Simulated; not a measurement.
Geometry (Å), basis def2-TZVP:
```xyz
4

S      0.51121    -0.01484     0.21335
H      0.07361     0.97343    -0.60395
H      0.05303    -1.00458    -0.59082
H     -0.60679     0.00186     0.97885
```

Output of a run of the program:

```
Functional definition: B3LYP
integrals: 0.01 GiB planned
403 factors; their error is unknown
mean field: 0.10 GiB planned
mean field evaluation 1: about -10874.6781 eV, gradient 2.8e1 eV
mean field evaluation 2: about -10875.2640 eV, gradient 2.5e1 eV
mean field evaluation 4: about -10876.5063 eV, gradient 5.1e-1 eV
mean field evaluation 8: about -10876.5222 eV, gradient 1.7e-3 eV
mean field -10876.52215728 eV, -399.7048169086 hartree, gradient 6.6e-5 eV, S^2 0.000000; 0 other end points of the search recorded, 0 dependent functions left out
the calculation of the forces begins
reference -10876.52232681 eV, -399.7048231385 hartree; 9, 9 occupied and 46, 46 virtual orbitals, 403 factors
relax step   1: F+E_penalty+E_count = -10876.58466140 eV  Δ(F+E_penalty+E_count) = +0.000e0 eV  max|allowed force component| = 7.837e-2 eV/Å  Δτ_max = 0.0000 Å  (21 SCF iters, accepted)
these checks for a lower state are left out or cut short: starts, cluster_reference, orbital_swaps, neighbouring_geometries, increment
integrals: 0.01 GiB planned
403 factors; their error is unknown
mean field: 0.10 GiB planned
mean field evaluation 16: about -10876.5231 eV, gradient 1.7e-5 eV
mean field -10876.52313351 eV, -399.7048527843 hartree, gradient 6.9e-6 eV, S^2 0.000000; 0 other end points of the search recorded, 0 dependent functions left out
the calculation of the forces begins
reference -10876.52330306 eV, -399.7048590150 hartree; 9, 9 occupied and 46, 46 virtual orbitals, 403 factors
relax step   2: F+E_penalty+E_count = -10876.58561437 eV  Δ(F+E_penalty+E_count) = -9.530e-4 eV  max|allowed force component| = 3.441e-2 eV/Å  Δτ_max = 0.0079 Å  (26 SCF iters, accepted)
these checks for a lower state are left out or cut short: starts, cluster_reference, orbital_swaps, neighbouring_geometries, increment
integrals: 0.01 GiB planned
403 factors; their error is unknown
mean field: 0.10 GiB planned
mean field -10876.52316100 eV, -399.7048537944 hartree, gradient 8.5e-5 eV, S^2 0.000000; 0 other end points of the search recorded, 0 dependent functions left out
the calculation of the forces begins
reference -10876.52333059 eV, -399.7048600270 hartree; 9, 9 occupied and 46, 46 virtual orbitals, 403 factors
relax step   3: F+E_penalty+E_count = -10876.58564080 eV  Δ(F+E_penalty+E_count) = -2.643e-5 eV  max|allowed force component| = 8.336e-3 eV/Å  Δτ_max = 0.0005 Å  (17 SCF iters, accepted)
these checks for a lower state are left out or cut short: starts, cluster_reference, orbital_swaps, neighbouring_geometries, increment
integrals: 0.01 GiB planned
403 factors; their error is unknown
mean field: 0.10 GiB planned
mean field -10876.52316270 eV, -399.7048538569 hartree, gradient 2.6e-5 eV, S^2 0.000000; 0 other end points of the search recorded, 0 dependent functions left out
the calculation of the forces begins
reference -10876.52333231 eV, -399.7048600901 hartree; 9, 9 occupied and 46, 46 virtual orbitals, 403 factors
relax step   4: F+E_penalty+E_count = -10876.58564236 eV  Δ(F+E_penalty+E_count) = -1.553e-6 eV  max|allowed force component| = 2.358e-5 eV/Å  Δτ_max = 0.0002 Å  (17 SCF iters, accepted)
integrals: 0.01 GiB planned
403 factors; their error is unknown
mean field: 0.10 GiB planned
mean field evaluation 32: about -10876.5003 eV, gradient 1.8e0 eV
mean field -10876.52316270 eV, -399.7048538569 hartree, gradient 2.6e-5 eV, S^2 0.000000; 1 other end points of the search recorded, 0 dependent functions left out
the calculation of the forces begins
reference -10876.52333231 eV, -399.7048600901 hartree; 9, 9 occupied and 46, 46 virtual orbitals, 403 factors
Total energy: -10876.58581197 eV, -399.7071561752 hartree
Atom 0 at     0.506093    -0.014809     0.211242 Å, force    -0.000002     0.000001    -0.000024 eV/Å
Atom 1 at     0.076929     0.980098    -0.606957 Å, force     0.000003     0.000020     0.000016 eV/Å
Atom 2 at     0.056208    -1.011346    -0.593737 Å, force     0.000001    -0.000019     0.000017 eV/Å
Atom 3 at    -0.608170     0.001934     0.986878 Å, force    -0.000002    -0.000002    -0.000009 eV/Å
Dipole moment:    -0.298026     0.002260    -0.126717 e Å
```

Question: Write an input that produces this run.

Answer: Several could match; the one computed here: 
Input:
```yaml
crystal:
  periodic: [false, false, false]
  atoms:
    - {symbol: S, position_ang: [0.51120722, -0.01484012, 0.21335128]}
    - {symbol: H, position_ang: [0.07361353, 0.97343165, -0.60395042]}
    - {symbol: H, position_ang: [0.05302660, -1.00457700, -0.59082086]}
    - {symbol: H, position_ang: [-0.60678582, 0.00186334, 0.97884507]}
basis:
  gaussian:
    orbitals: def2-TZVP
hamiltonian:
  xc: b3lyp
  dispersion: d3bj
total_charge: 1
relax: {f_tol: 0.002, max_steps: 150}
```
